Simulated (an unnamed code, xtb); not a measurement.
## C3H6Cl2: 4 structures ranked

4 gas-phase structures of C3H6Cl2, from a drawn sample of its isomers (lower ones may exist). Each was relaxed with GFN2-xTB; where two conformers were screened, the lower at r2SCAN-D4/def2-SVP is listed:

A. `C[C@H](Cl)CCl`, a singlet
B. `ClCCCCl`, a singlet
C. `CCC(Cl)Cl`, a singlet
D. `CC(C)(Cl)Cl`, a singlet

Problem. Which do you expect lowest at r2SCAN-D4/def2-SVP, and how would the others follow?

Solution. Calculated order at r2SCAN-D4/def2-SVP: D (0.0), A (1.3), B (3.0), C (3.9) kcal/mol. Less than 1 kcal/mol parts B and C, so the order within that pair means little.

Energies above the lowest of each column, in kcal/mol; the last columns are at PBE-D3(BJ)/def2-SVP geometries:

```json
{"structure": "D", "GFN2-xTB": "0.0", "HF/STO-3G": "1.6", "r2SCAN-D4/def2-SVP": "0.0", "PBE-D3(BJ)/def2-SVP": "0.0", "CCSD(T)/def2-SVP + ΔMP2/def2-TZVPP": "0.0"}
{"structure": "A", "GFN2-xTB": "4.2", "HF/STO-3G": "0.1", "r2SCAN-D4/def2-SVP": "1.3", "PBE-D3(BJ)/def2-SVP": "1.0", "CCSD(T)/def2-SVP + ΔMP2/def2-TZVPP": "0.2"}
{"structure": "B", "GFN2-xTB": "6.3", "HF/STO-3G": "0.0", "r2SCAN-D4/def2-SVP": "3.0", "PBE-D3(BJ)/def2-SVP": "2.3", "CCSD(T)/def2-SVP + ΔMP2/def2-TZVPP": "1.9"}
{"structure": "C", "GFN2-xTB": "5.8", "HF/STO-3G": "4.3", "r2SCAN-D4/def2-SVP": "3.9", "PBE-D3(BJ)/def2-SVP": "2.8", "CCSD(T)/def2-SVP + ΔMP2/def2-TZVPP": "3.7"}
```

CCSD(T)/def2-SVP + ΔMP2/def2-TZVPP puts D lowest, with A within 1 kcal/mol; HF/STO-3G picks B. Flexible structures stand in one conformer each, not always the lowest. ΔMP2 is the change of the MP2 energy from the smaller to the larger basis.

Over these structures GFN2-xTB departs from r2SCAN-D4/def2-SVP by 1.1 kcal/mol on average once a common shift is removed. The r2SCAN-D4/def2-SVP energy: about 2.6 s on a shared host (unnamed code).

Hardware for the timed runs behind this: 2 threads of AMD EPYC 7R43 (Zen 3). The machines were shared, and the unnamed code was a development build.
